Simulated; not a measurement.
GeS (Pnma, No. 62), treated with r²SCAN-D4 (plane waves, PAW).

Run with plane-wave cutoff 560 eV, 16×14×6 k mesh (along the axes of the cell as run), Fermi–Dirac smearing 0.05 eV, scalar-relativistic PAW data made under PBE.

On both sides of the equilibrium volume: at 20.824 Å³/atom the pressure is 0.52 GPa and the direct gap at Γ 1.293 eV; at 21.674 Å³/atom they are -0.43 GPa and 1.341 eV. The fitted bulk modulus is 23.5 GPa.

Question: Work out the volume deformation potential of this gap and its pressure coefficient, in two ways.

Answer: a_V = dE_g/d ln V = (1.341 − 1.293)/ln(21.674/20.824) = 1.20 eV. Since dP = −B d ln V, dE_g/dP = −a_V/B = -51 meV/GPa. Straight from the pressures: (1.293 − 1.341)/(0.52 − (-0.43)) = -51 meV/GPa. At this level and over this range the gap at Γ narrows under pressure.

Spin–orbit coupling is not included.

Note: the bulk modulus comes from volumes at which shape and atoms were relaxed.
